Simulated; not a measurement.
**Nudged elastic band run: C₃H₆S**

The input (input.yaml):

```yaml
crystal:
  periodic: [false, false, false]
  atoms:
    - { symbol: C, position_ang: [-0.553515, 1.047972, 0.050459] }
    - { symbol: C, position_ang: [-0.203298, -0.406039, 0.413723] }
    - { symbol: C, position_ang: [0.95111, -0.900643, -0.384832] }
    - { symbol: S, position_ang: [0.937047, -2.188499, -1.439605] }
    - { symbol: H, position_ang: [-0.867202, 1.119411, -0.995374] }
    - { symbol: H, position_ang: [-1.37274, 1.408298, 0.679863] }
    - { symbol: H, position_ang: [0.304298, 1.713777, 0.195869] }
    - { symbol: H, position_ang: [-1.066716, -1.061992, 0.268912] }
    - { symbol: H, position_ang: [0.074406, -0.44685, 1.479236] }
    - { symbol: H, position_ang: [1.879609, -0.336635, -0.265349] }
basis:
  gaussian: { orbitals: "6-31G" }
hamiltonian:
  xc: pbe0
  dispersion: d4
neb:
  order_check: false
  images: 9
  f_tol: 0.05
  max_iterations: 60
  final_atoms:
    - { symbol: C, position_ang: [-0.58449294, 1.29026768, 0.08366261] }
    - { symbol: C, position_ang: [0.28448534, 0.23044369, 0.67923354] }
    - { symbol: C, position_ang: [0.62629712, -0.92979437, 0.11238498] }
    - { symbol: S, position_ang: [0.13296665, -1.40277232, -1.58274624] }
    - { symbol: H, position_ang: [-1.14475217, 0.912735, -0.77729132] }
    - { symbol: H, position_ang: [-1.29921803, 1.67122747, 0.82253358] }
    - { symbol: H, position_ang: [0.01269987, 2.14767797, -0.25569419] }
    - { symbol: H, position_ang: [0.08961938, -2.75781273, -1.35766635] }
    - { symbol: H, position_ang: [0.68996653, 0.42923198, 1.67112514] }
    - { symbol: H, position_ang: [1.27542727, -1.64240437, 0.60736024] }
  initial_path:
    images:
      - { positions_ang: [[-0.553515, 1.047972, 0.050459], [-0.203298, -0.406039, 0.413723], [0.95111, -0.900643, -0.384832], [0.937047, -2.188499, -1.439605], [-0.867202, 1.119411, -0.995374], [-1.37274, 1.408298, 0.679863], [0.304298, 1.713777, 0.195869], [-1.066716, -1.061992, 0.268912], [0.074406, -0.44685, 1.479236], [1.879609, -0.336635, -0.265349]] }
      - { positions_ang: [[-0.54803745, 1.05464081, 0.06234491], [-0.21509249, -0.38297777, 0.4406316], [0.92161339, -0.89424773, -0.37215625], [0.88060726, -2.18792643, -1.41404978], [-0.88128736, 1.12165056, -0.98659479], [-1.36652406, 1.44379721, 0.69124417], [0.31238086, 1.72386091, 0.18568044], [-0.97085222, -1.17910065, 0.14489545], [0.08181473, -0.40768945, 1.50800894], [1.86837634, -0.34320745, -0.2571027]] }
      - { positions_ang: [[-0.54255989, 1.06130962, 0.07423082], [-0.22688698, -0.35991655, 0.4675402], [0.89211678, -0.88785246, -0.3594805], [0.82416752, -2.18735385, -1.38849455], [-0.89537271, 1.12389012, -0.97781557], [-1.36030813, 1.47929642, 0.70262534], [0.32046372, 1.73394482, 0.17549188], [-0.87498844, -1.2962093, 0.02087891], [0.08922345, -0.36852891, 1.53678187], [1.85714368, -0.3497799, -0.24885639]] }
      - { positions_ang: [[-0.53708234, 1.06797842, 0.08611673], [-0.23868148, -0.33685532, 0.4944488], [0.86262017, -0.88145719, -0.34680475], [0.76772778, -2.18678128, -1.36293933], [-0.90945807, 1.12612968, -0.96903636], [-1.35409219, 1.51479563, 0.71400651], [0.32854659, 1.74402873, 0.16530332], [-0.77912466, -1.41331795, -0.10313764], [0.09663218, -0.32936836, 1.56555481], [1.84591101, -0.35635235, -0.24061009]] }
      - { positions_ang: [[-0.53160478, 1.07464723, 0.09800264], [-0.25047597, -0.3137941, 0.5213574], [0.83312356, -0.87506193, -0.334129], [0.71128804, -2.18620871, -1.33738411], [-0.92354343, 1.12836924, -0.96025714], [-1.34787625, 1.55029484, 0.72538768], [0.33662945, 1.75411264, 0.15511477], [-0.68326088, -1.5304266, -0.22715419], [0.1040409, -0.29020782, 1.59432774], [1.83467835, -0.3629248, -0.23236379]] }
      - { positions_ang: [[-0.52612723, 1.08131604, 0.10988854], [-0.26227046, -0.29073287, 0.54826601], [0.80362695, -0.86866666, -0.32145326], [0.6548483, -2.18563614, -1.31182888], [-0.93762878, 1.1306088, -0.95147793], [-1.34166031, 1.58579405, 0.73676885], [0.34471231, 1.76419654, 0.14492621], [-0.5873971, -1.64753525, -0.35117073], [0.11144963, -0.25104727, 1.62310068], [1.82344569, -0.36949725, -0.22411748]] }
      - { positions_ang: [[-0.53780037, 1.12310637, 0.10464336], [-0.1529193, -0.18649756, 0.57445951], [0.76816099, -0.8808922, -0.23468561], [0.55047197, -2.02906337, -1.36601236], [-0.97905346, 1.08703404, -0.9166406], [-1.33317186, 1.60288073, 0.75392179], [0.27830982, 1.84089283, 0.06480213], [-0.4519938, -1.86959075, -0.55246986], [0.22715301, -0.11499142, 1.63270557], [1.713842, -0.62407867, -0.05782194]] }
      - { positions_ang: [[-0.54947351, 1.1648967, 0.09939817], [-0.04356814, -0.08226225, 0.60065302], [0.73269502, -0.89311774, -0.14791796], [0.44609564, -1.87249061, -1.42019583], [-1.02047814, 1.04345928, -0.88180328], [-1.3246834, 1.61996742, 0.77107474], [0.21190733, 1.91758911, -0.01532195], [-0.31659051, -2.09164624, -0.75376898], [0.34285639, 0.02106443, 1.64231046], [1.60423832, -0.87866009, 0.10847361]] }
      - { positions_ang: [[-0.56114666, 1.20668702, 0.09415298], [0.06578302, 0.02197307, 0.62684652], [0.69722905, -0.90534329, -0.06115031], [0.34171931, -1.71591785, -1.4743793], [-1.06190282, 0.99988452, -0.84696596], [-1.31619494, 1.6370541, 0.78822769], [0.14550485, 1.9942854, -0.09544603], [-0.18118721, -2.31370174, -0.9550681], [0.45855977, 0.15712028, 1.65191536], [1.49463463, -1.13324152, 0.27476915]] }
      - { positions_ang: [[-0.5728198, 1.24847735, 0.0889078], [0.17513418, 0.12620838, 0.65304003], [0.66176308, -0.91756883, 0.02561734], [0.23734298, -1.55934508, -1.52856277], [-1.10332749, 0.95630976, -0.81212864], [-1.30770649, 1.65414079, 0.80538063], [0.07910236, 2.07098168, -0.17557011], [-0.04578392, -2.53575724, -1.15636722], [0.57426315, 0.29317613, 1.66152025], [1.38503095, -1.38782294, 0.4410647]] }
      - { positions_ang: [[-0.58449294, 1.29026768, 0.08366261], [0.28448534, 0.23044369, 0.67923354], [0.62629712, -0.92979437, 0.11238498], [0.13296665, -1.40277232, -1.58274624], [-1.14475217, 0.912735, -0.77729132], [-1.29921803, 1.67122747, 0.82253358], [0.01269987, 2.14767797, -0.25569419], [0.08961938, -2.75781273, -1.35766635], [0.68996653, 0.42923198, 1.67112514], [1.27542727, -1.64240437, 0.60736024]] }
```

Command:

```bash
$ dft run input.yaml --threads 1 --pin off --max-ram 2048MiB --backend cpu --events-out ev --progress --plain --runs-dir out
```

Output, in part (warnings, iteration lines, the closing report on the highest movable image, with atoms numbered from 0):

```
NEB end point (image 0): max|allowed force component| = 1.665e-2 eV/Å (the criterion of neb.relax_end_points is 1.000e-2)
NEB end point (image 10): max|allowed force component| = 1.904e-2 eV/Å (the criterion of neb.relax_end_points is 1.000e-2)
NEB iter   1: max|band force component| = 2.185e1 eV/Å  barrier→ = 7.6475 eV  barrier← = 7.3814 eV  Δτ_max = 0.1988 Å  (265 SCF iters)
NEB iter   2: max|band force component| = 6.212e0 eV/Å  barrier→ = 3.7873 eV  barrier← = 3.5212 eV  Δτ_max = 0.1975 Å  (281 SCF iters)
NEB iter   3: max|band force component| = 3.471e0 eV/Å  barrier→ = 3.6212 eV  barrier← = 3.3551 eV  Δτ_max = 0.1983 Å  (266 SCF iters)
NEB iter   4: max|band force component| = 3.114e0 eV/Å  barrier→ = 3.1194 eV  barrier← = 2.8533 eV  Δτ_max = 0.1980 Å  (269 SCF iters)
NEB iter   5: max|band force component| = 2.643e0 eV/Å  barrier→ = 2.9315 eV  barrier← = 2.6654 eV  Δτ_max = 0.1955 Å  (254 SCF iters)
NEB iter   6: max|band force component| = 2.254e0 eV/Å  barrier→ = 2.9222 eV  barrier← = 2.6562 eV  Δτ_max = 0.2000 Å  (247 SCF iters)
NEB iter   7: max|band force component| = 1.667e0 eV/Å  barrier→ = 2.9102 eV  barrier← = 2.6442 eV  Δτ_max = 0.1020 Å  (249 SCF iters)
NEB iter   8: max|band force component| = 1.046e0 eV/Å  barrier→ = 2.7902 eV  barrier← = 2.5241 eV  Δτ_max = 0.1008 Å  (228 SCF iters)
NEB iter   9: max|band force component| = 1.893e0 eV/Å  barrier→ = 2.6619 eV  barrier← = 2.3958 eV  CI = image 4  Δτ_max = 0.1990 Å  (233 SCF iters)
NEB iter  10: max|band force component| = 1.768e0 eV/Å  barrier→ = 2.8413 eV  barrier← = 2.5753 eV  CI = image 4  Δτ_max = 0.1693 Å  (246 SCF iters)
NEB iter  11: max|band force component| = 4.089e-1 eV/Å  barrier→ = 2.8634 eV  barrier← = 2.5973 eV  CI = image 4  Δτ_max = 0.0615 Å  (240 SCF iters)
NEB iter  12: max|band force component| = 2.038e-1 eV/Å  barrier→ = 2.8674 eV  barrier← = 2.6013 eV  CI = image 4  Δτ_max = 0.0779 Å  (236 SCF iters)
NEB iter  13: max|band force component| = 6.860e-2 eV/Å  barrier→ = 2.8658 eV  barrier← = 2.5997 eV  CI = image 4  Δτ_max = 0.1761 Å  (219 SCF iters)
NEB iter  14: max|band force component| = 1.161e-1 eV/Å  barrier→ = 2.8656 eV  barrier← = 2.5995 eV  CI = image 4  Δτ_max = 0.0137 Å  (211 SCF iters)
NEB iter  15: max|band force component| = 7.424e-2 eV/Å  barrier→ = 2.8654 eV  barrier← = 2.5994 eV  CI = image 4  Δτ_max = 0.0183 Å  (189 SCF iters)
NEB iter  16: max|band force component| = 2.757e-2 eV/Å  barrier→ = 2.8654 eV  barrier← = 2.5993 eV  CI = image 4  Δτ_max = 0.0000 Å  (414 SCF iters)
Total energy: -14031.31732816 eV, -515.6414010412 hartree
Atom 0 at    -0.656794     1.022632     0.021784 Å, force    -0.007987     0.011894    -0.001332 eV/Å
Atom 1 at     0.191122    -0.131197     0.569803 Å, force     0.014931    -0.009582    -0.000479 eV/Å
Atom 2 at     1.049864    -0.920277    -0.197192 Å, force    -0.007086     0.005361     0.000873 eV/Å
Atom 3 at     0.232354    -1.746534    -1.544159 Å, force    -0.006516     0.002169     0.004965 eV/Å
Atom 4 at    -0.826199     0.924808    -1.053166 Å, force     0.001259    -0.001702    -0.002643 eV/Å
Atom 5 at    -1.627918     1.080677     0.521931 Å, force    -0.001694    -0.003026     0.000235 eV/Å
Atom 6 at    -0.128364     1.967128     0.205970 Å, force     0.000818    -0.005440     0.002454 eV/Å
Atom 7 at    -0.693630    -1.094876    -0.210012 Å, force     0.000725    -0.000973    -0.007527 eV/Å
Atom 8 at     0.471439     0.021578     1.613981 Å, force     0.001863     0.002041    -0.002606 eV/Å
Atom 9 at     2.071124    -1.175140     0.073962 Å, force     0.003688    -0.000741     0.006060 eV/Å
Dipole moment:     0.072667     0.373181     0.457022 e Å
```

The run converged. Beside the main top the profile has a ripple of under 15 meV (maxima at images 4, 8), which may be a very shallow well or noise. Neighbouring images differ by up to 2.1 eV, so the band resolves the path poorly. A vibrational analysis at the climbing image gives one clearly imaginary mode, 1967i cm⁻¹: a first-order saddle point. The orbitals stay closed-shell, which can raise the energy where a bond breaks towards radicals; this wasn't checked here. Limits of this set-up: no polarisation functions.

Final band (atoms are numbered from 1 in the order of the input):

```csv
image,path coordinate (Å),energy (kcal/mol),C2–H8 (Å),S4–H8 (Å)
0,0.00,0.0,1.09,2.86
1,0.59,0.4,1.09,2.89
2,1.17,1.9,1.09,2.87
3,1.76,17.9,1.12,2.35
4,2.35,66.1,1.52,1.75
5,3.10,21.8,2.31,1.39
6,3.86,7.3,2.86,1.37
7,4.62,7.1,2.99,1.37
8,5.37,7.3,3.22,1.38
9,6.13,6.6,3.48,1.38
10,6.88,6.1,3.62,1.37
```

Time of the run: 5.8 min on 1 thread of Arm Neoverse V1, on a shared host, peak memory 0.12 GiB.
